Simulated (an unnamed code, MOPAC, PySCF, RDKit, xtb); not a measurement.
Complex: H2O (SMILES O) (first 3 atoms) with CH5N (SMILES CN); geometry from B3LYP-D3(BJ)/def2-TZVP, rigid monomers moved along the line of their centres of mass till H2···N5 is 2.67 Å.
(charge 0, multiplicity 1):
| atom | x (Å) | y (Å) | z (Å) |
|---|---|---|---|
| O | 0.0363 | 0.4871 | 0.4608 |
| H | -0.3013 | 0.5275 | 1.3802 |
| H | -0.5208 | -0.1525 | 0.0081 |
| C | 0.3231 | -0.4642 | 4.5840 |
| N | -0.6117 | 0.5230 | 4.0324 |
| H | 1.3068 | -0.3043 | 4.1431 |
| H | -0.0037 | -1.4639 | 4.2967 |
| H | 0.4200 | -0.4337 | 5.6751 |
| H | -0.3318 | 1.4643 | 4.2828 |
| H | -1.5462 | 0.3843 | 4.3982 |

```json
[
 {"level": "MMFF94", "interaction energy (kcal/mol)": "-3.43", "minus MP2/CBS(aug-cc-pVDZ, aug-cc-pVTZ) + ΔCCSD(T)/aug-cc-pVDZ": "0.84", "cost": "-"},
 {"level": "GFN-FF", "interaction energy (kcal/mol)": "-4.82", "minus MP2/CBS(aug-cc-pVDZ, aug-cc-pVTZ) + ΔCCSD(T)/aug-cc-pVDZ": "-0.54", "cost": "-"},
 {"level": "PM3", "interaction energy (kcal/mol)": "-1.30", "minus MP2/CBS(aug-cc-pVDZ, aug-cc-pVTZ) + ΔCCSD(T)/aug-cc-pVDZ": "2.98", "cost": "-"},
 {"level": "HF/3-21G (no counterpoise)", "interaction energy (kcal/mol)": "-6.25", "minus MP2/CBS(aug-cc-pVDZ, aug-cc-pVTZ) + ΔCCSD(T)/aug-cc-pVDZ": "-1.98", "cost": "-"},
 {"level": "PBE-D3(BJ)/def2-TZVPPD", "interaction energy (kcal/mol)": "-4.71", "minus MP2/CBS(aug-cc-pVDZ, aug-cc-pVTZ) + ΔCCSD(T)/aug-cc-pVDZ": "-0.43", "cost": "×1"},
 {"level": "r2SCAN-D3(BJ)/def2-TZVPPD", "interaction energy (kcal/mol)": "-4.40", "minus MP2/CBS(aug-cc-pVDZ, aug-cc-pVTZ) + ΔCCSD(T)/aug-cc-pVDZ": "-0.13", "cost": "×2"},
 {"level": "r2SCAN-D4/def2-TZVPPD", "interaction energy (kcal/mol)": "-4.37", "minus MP2/CBS(aug-cc-pVDZ, aug-cc-pVTZ) + ΔCCSD(T)/aug-cc-pVDZ": "-0.09", "cost": "×2"},
 {"level": "B3LYP/3-21G (no counterpoise)", "interaction energy (kcal/mol)": "-7.06", "minus MP2/CBS(aug-cc-pVDZ, aug-cc-pVTZ) + ΔCCSD(T)/aug-cc-pVDZ": "-2.78", "cost": "-"},
 {"level": "B3LYP/6-31G* (no counterpoise)", "interaction energy (kcal/mol)": "-5.34", "minus MP2/CBS(aug-cc-pVDZ, aug-cc-pVTZ) + ΔCCSD(T)/aug-cc-pVDZ": "-1.07", "cost": "-"},
 {"level": "B3LYP/def2-TZVPPD", "interaction energy (kcal/mol)": "-3.82", "minus MP2/CBS(aug-cc-pVDZ, aug-cc-pVTZ) + ΔCCSD(T)/aug-cc-pVDZ": "0.46", "cost": "×1"},
 {"level": "PBE0-D4/def2-TZVPPD", "interaction energy (kcal/mol)": "-4.50", "minus MP2/CBS(aug-cc-pVDZ, aug-cc-pVTZ) + ΔCCSD(T)/aug-cc-pVDZ": "-0.22", "cost": "×2"},
 {"level": "CCSD/aug-cc-pVDZ", "interaction energy (kcal/mol)": "-4.06", "minus MP2/CBS(aug-cc-pVDZ, aug-cc-pVTZ) + ΔCCSD(T)/aug-cc-pVDZ": "0.22", "cost": "-"},
 {"level": "CCSD(T)/aug-cc-pVDZ", "interaction energy (kcal/mol)": "-4.17", "minus MP2/CBS(aug-cc-pVDZ, aug-cc-pVTZ) + ΔCCSD(T)/aug-cc-pVDZ": "0.11", "cost": "×9"},
 {"level": "MP2/CBS(aug-cc-pVDZ, aug-cc-pVTZ) + ΔCCSD(T)/aug-cc-pVDZ", "interaction energy (kcal/mol)": "-4.28", "minus MP2/CBS(aug-cc-pVDZ, aug-cc-pVTZ) + ΔCCSD(T)/aug-cc-pVDZ": "0.00", "cost": "×10"}
]
```

 The comparison column counts from a level with limits of its own.

The rows run from -7.06 (B3LYP/3-21G (no counterpoise)) to -1.30 kcal/mol (PM3).

Interaction energies are E(AB) − E(A) − E(B) at the monomers' geometry in the complex; basis-set methods are counterpoise corrected. Rows marked so take none.

Correlated levels freeze the cores. CBS(a, b) extrapolates the correlation energy as X⁻³ and adds the Hartree–Fock energy of set b. Rows in 3-21G, 6-31G* carry no dispersion term and start afresh at each structure (6-31G* with six Cartesian d functions). The state that PM3 reach isn't checked.

The values were computed with the unnamed code (Gaussian basis) for Hartree–Fock, density functionals and correlated methods; MOPAC for PM3 (differences of heats of formation); PySCF for 3-21G rows, 6-31G* rows, the dispersion terms; RDKit for the force fields; xtb for the GFN methods.

Costs are rough ratios of core time to PBE/def2-TZVPPD (about 4 s over the structures, on one shared machine); a dash marks a level with no comparable run of its own.

The unnamed code is an electronic-structure program.
